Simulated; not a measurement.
Input (wB97M-V/def2-TZVPD):

Input:
```yaml
crystal:
  periodic: [false, false, false]
  atoms:
    - {symbol: S, position_ang: [-0.00000000, -0.00000000, -1.55270754]}
    - {symbol: C, position_ang: [0.00000000, 0.00000000, 0.00000000]}
    - {symbol: S, position_ang: [0.00000000, 0.00000000, 1.55270754]}
basis:
  gaussian:
    orbitals: def2-TZVPD
hamiltonian:
  xc: {name: wB97M-V}
total_charge: 1
magnetization: {spin_polarized: true, initial_magnetization: 1}
```

Output:

```
Functional definition: wB97M-V
integrals: 0.07 GiB planned
766 factors; their error is unknown
integrals: 0.10 GiB planned
165 factors; integrals over basis functions are off by at most 1.3e-4 eV
mean field: 0.79 GiB planned
mean field evaluation 1: about -22694.6494 eV, gradient 2.4e1 eV
mean field evaluation 2: about -22693.7638 eV, gradient 2.7e1 eV
mean field evaluation 4: about -22697.2162 eV, gradient 7.6e-1 eV
mean field evaluation 8: about -22697.2311 eV, gradient 2.8e-2 eV
mean field evaluation 16: about -22697.2649 eV, gradient 5.5e-5 eV
mean field -22697.26490096 eV, -834.1091003517 hartree, gradient 4.8e-5 eV, S^2 0.792259; 0 other end points of the search recorded, 0 dependent functions left out
reference -22697.26494132 eV, -834.1091018347 hartree; 19, 18 occupied and 110, 111 virtual orbitals, 766 factors
Total energy: -22697.26494132 eV, -834.1091018347 hartree
```

This state (charge 1, doublet) is run at the relaxed geometry of the species with charge 0 and multiplicity 1.
